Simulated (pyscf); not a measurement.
Structures and frequencies: ωB97X-D3(BJ)/def2-SVP in PySCF.

Q: For the elementary gas-phase step H₃C–In(OH)–SiH₃ (SMILES [CH3][In]([OH])[SiH3]) → H₃C–In (SMILES [CH3][In]) [singlet] + HO–SiH₃ (SMILES O[SiH3]) (singlet surface; In–O, In–Si broken, O–Si formed), what barrier does ωB97M-D3(BJ)/def2-TZVP give, measured from the reactant's lowest structure found?

A: ΔE‡ = 73.0 kJ/mol. The reactant's structure keeps a soft imaginary mode of 25i cm⁻¹, so its true minimum may lie slightly lower. Zero-point energy shifts the barrier by -0.6 kJ/mol. It is a 1,1-elimination, with an imaginary mode of 152i cm⁻¹. On the product side the descent ends in a bound adduct, 35.4 kJ/mol under the separated species and 104.7 kJ/mol under the saddle at ωB97X-D3(BJ)/def2-TZVP. At ωB97X-D3(BJ)/def2-TZVP the barrier from the zero used here is 81.8 kJ/mol. This is the saddle that the search found; another between the same sides may lie lower. Elements past Kr carry the def2 core potentials, without spin-orbit coupling.
